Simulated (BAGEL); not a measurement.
**ROHF/6-31G(d) (density fitting with qzvpp-jkfit, spherical functions) run of C3H3O2 (SMILES O=C1[CH]CO1)**

What is the energy change on altering one bond length of C3H3O2 at ROHF/6-31G* (density fitting with qzvpp-jkfit, spherical functions)? 

The calculation is run with BAGEL 1.2.2.

1 further run of the same task is left out (set aside as unsound or not needed). Runs told in other sessions of the task aren't counted.

## (1) The structure to begin with

C3H3O2: 8 atoms, total charge 0, spin state doublet. As SMILES, `O=C1[CH]CO1`. The shape is that of a GFN2-xTB optimisation.

Bond lengths: O1–C2 1.197 Å, C2–C3 1.446 Å, C3–C4 1.480 Å, C2–O5 1.388 Å, C4–O5 1.439 Å, C3–H6 1.070 Å, C4–H7 1.095 Å, C4–H8 1.095 Å. Some angles: O1–C2–C3 138.2°, O1–C2–O5 128.9°, C3–C2–O5 92.9°, C2–C3–C4 86.9°, C3–C4–O5 89.4°, C2–O5–C4 90.8°, C2–C3–H6 137.6°, C4–C3–H6 135.5°, C3–C4–H7 116.5°, C3–C4–H8 116.6°.

## (2) A single-point energy at ROHF/6-31G(d) (density fitting with qzvpp-jkfit, spherical functions)

Input file calc.json:

```json
{ "bagel" : [

{
  "title" : "molecule",
  "basis" : "6-31gs.json",
  "df_basis" : "qzvpp-jkfit",
  "angstrom" : true,
  "geometry" : [
    { "atom" : "O", "xyz" : [   -0.477200,    2.120610,    0.892250 ] },
    { "atom" : "C", "xyz" : [   -0.270880,    1.057870,    0.382660 ] },
    { "atom" : "C", "xyz" : [    0.437360,   -0.165540,    0.688120 ] },
    { "atom" : "C", "xyz" : [   -0.030730,   -0.669940,   -0.622690 ] },
    { "atom" : "O", "xyz" : [   -0.705170,    0.581300,   -0.846300 ] },
    { "atom" : "H", "xyz" : [    1.036650,   -0.552950,    1.485290 ] },
    { "atom" : "H", "xyz" : [    0.740130,   -0.859130,   -1.377420 ] },
    { "atom" : "H", "xyz" : [   -0.730170,   -1.512230,   -0.601910 ] }
  ]
},
{ "title" : "rohf", "nopen" : 1 },
{ "title" : "print", "file" : "orbitals.molden", "orbitals" : true }

]}
```

The basis set 6-31G* is read from a file made from the Basis Set Exchange's data (not shown).

On the command line:

```bash
$ BAGEL_NUM_THREADS=1 BAGEL calc.json > calc.out
```

Log:

```text
* using 1 threads per process

  ===============================================================
  ===============================================================

  *** Geometry ***

  { "atom" : "O", "xyz" : [     -0.901777,      4.007372,      1.686108 ] },
  { "atom" : "C", "xyz" : [     -0.511889,      1.999085,      0.723123 ] },
  { "atom" : "C", "xyz" : [      0.826491,     -0.312825,      1.300358 ] },
  { "atom" : "C", "xyz" : [     -0.058071,     -1.266003,     -1.176714 ] },
  { "atom" : "O", "xyz" : [     -1.332578,      1.098498,     -1.599275 ] },
  { "atom" : "H", "xyz" : [      1.958985,     -1.044924,      2.806791 ] },
  { "atom" : "H", "xyz" : [      1.398643,     -1.623520,     -2.602947 ] },
  { "atom" : "H", "xyz" : [     -1.379821,     -2.857701,     -1.137445 ] },

  Number of auxiliary basis functions:      433

  Since a DF basis is specified, we compute 2- and 3-index integrals:
    o Being stored without compression. Storage requirement is 0.020 GB

  Number of basis functions:       76
  Number of electrons      :       37

    * METHOD: MOLECULE                             0.19

  *** Open-shell HF ***

  === Nuclear Repulsion ===
   163.9285494973

      * DIIS with orbital gradients will be used.

  === ROHF iteration (6-31gs.json) ===
      0       -264.73816315          0.04628929           0.10
      1       -264.88356940          0.03502100           0.10
      2       -264.93803971          0.02550663           0.10
      3       -264.99892460          0.00182984           0.10
      4       -264.99987655          0.00101876           0.10
      5       -265.00019914          0.00036884           0.10
      6       -265.00028231          0.00012649           0.10
      7       -265.00030940          0.00005167           0.10
      8       -265.00031528          0.00001039           0.10
      9       -265.00031840          0.00000661           0.10
     10       -265.00031787          0.00000192           0.10
     11       -265.00031805          0.00000095           0.10
     12       -265.00031798          0.00000028           0.10
     13       -265.00031798          0.00000012           0.10
     14       -265.00031798          0.00000006           0.10
     15       -265.00031797          0.00000003           0.10
     16       -265.00031797          0.00000002           0.10
     17       -265.00031797          0.00000001           0.10
    * SCF iteration converged.

    * S^2 (ROHF) is 0.7500

    * Permanent dipole moment:
           (   -0.792368,     1.759734,    -0.011270) a.u.

    * METHOD: ROHF                                 2.00

    * METHOD: PRINT                                0.01

  ===============================================================
```

It took 2.4 s on 1 thread of Arm Neoverse V2, shared host.

## (3) The distorted shape

Input file job.json:

```json
{ "bagel": [

{
  "title": "molecule",
  "basis": "6-31gs.json",
  "df_basis": "qzvpp-jkfit",
  "angstrom": "true",
  "geometry": [
    { "atom": "O", "xyz": [   -0.267397,    2.373262,    0.886017 ] },
    { "atom": "C", "xyz": [   -0.061077,    1.310522,    0.376427 ] },
    { "atom": "C", "xyz": [    0.647163,    0.087112,    0.681887 ] },
    { "atom": "C", "xyz": [    0.179073,   -0.417288,   -0.628923 ] },
    { "atom": "O", "xyz": [   -0.495367,    0.833952,   -0.852533 ] },
    { "atom": "H", "xyz": [    1.246453,   -0.300298,    1.479057 ] },
    { "atom": "H", "xyz": [    0.949933,   -0.606478,   -1.383653 ] },
    { "atom": "H", "xyz": [   -0.730170,   -1.512230,   -0.601910 ] }
  ]
},
{ "title": "rohf", "nopen": 1 },
{ "title": "print", "file": "orbitals.molden", "orbitals": "true" }

]}
```

The basis set 6-31G* is read from a file made from the Basis Set Exchange's data (not shown).

On the command line:

```bash
$ BAGEL_NUM_THREADS=1 BAGEL job.json > job.out
```

Log:

```text
* using 1 threads per process

  ===============================================================
  ===============================================================

  *** Geometry ***

  { "atom" : "O", "xyz" : [     -0.505307,      4.484815,      1.674329 ] },
  { "atom" : "C", "xyz" : [     -0.115419,      2.476528,      0.711344 ] },
  { "atom" : "C", "xyz" : [      1.222961,      0.164618,      1.288580 ] },
  { "atom" : "C", "xyz" : [      0.338399,     -0.788560,     -1.188492 ] },
  { "atom" : "O", "xyz" : [     -0.936108,      1.575941,     -1.611054 ] },
  { "atom" : "H", "xyz" : [      2.355455,     -0.567481,      2.795013 ] },
  { "atom" : "H", "xyz" : [      1.795113,     -1.146077,     -2.614725 ] },
  { "atom" : "H", "xyz" : [     -1.379821,     -2.857701,     -1.137445 ] },

  Number of auxiliary basis functions:      433

  Since a DF basis is specified, we compute 2- and 3-index integrals:
    o Being stored without compression. Storage requirement is 0.020 GB

  Number of basis functions:       76
  Number of electrons      :       37

    * METHOD: MOLECULE                             0.19

  *** Open-shell HF ***

  === Nuclear Repulsion ===
   162.6611172751

      * DIIS with orbital gradients will be used.

  === ROHF iteration (6-31gs.json) ===
      0       -264.68310473          0.04657377           0.10
      1       -264.83540956          0.03529487           0.10
      2       -264.89214548          0.02579353           0.10
      3       -264.95481830          0.00197954           0.10
      4       -264.95602378          0.00108604           0.10
      5       -264.95643948          0.00040019           0.10
      6       -264.95654513          0.00014740           0.10
      7       -264.95658119          0.00006024           0.10
      8       -264.95658954          0.00001403           0.10
      9       -264.95659453          0.00000932           0.10
     10       -264.95659388          0.00000312           0.10
     11       -264.95659421          0.00000148           0.10
     12       -264.95659413          0.00000081           0.10
     13       -264.95659415          0.00000038           0.10
     14       -264.95659414          0.00000018           0.10
     15       -264.95659414          0.00000008           0.10
     16       -264.95659414          0.00000004           0.10
     17       -264.95659414          0.00000002           0.10
     18       -264.95659414          0.00000001           0.10
     19       -264.95659414          0.00000001           0.10
    * SCF iteration converged.

    * S^2 (ROHF) is 0.7500

    * Permanent dipole moment:
           (   -0.864792,     1.626199,    -0.033634) a.u.

    * METHOD: ROHF                                 2.19

    * METHOD: PRINT                                0.01

  ===============================================================
```

It took 2.6 s on 1 thread of Arm Neoverse V2, shared host.

## (4) Results

Level: ROHF/6-31G* (density fitting with qzvpp-jkfit, spherical functions).

```
                                                         quantity          value
                                        first shape: total energy  -265.00032 Eh
                                       first shape: dipole moment         4.91 D
                                                first shape: ⟨S²⟩          0.750
                                    distorted shape: total energy  -264.95659 Eh
                                   distorted shape: dipole moment         4.68 D
                                            distorted shape: ⟨S²⟩          0.750
energy change with the C4–H8 bond stretched from 1.095 to 1.423 Å       1.190 eV
```

What this shows: With the C4–H8 bond stretched from 1.095 to 1.423 Å the energy rises by 1.19 eV (115 kJ/mol). The first shape isn't relaxed at this level, so the change isn't measured from a minimum.
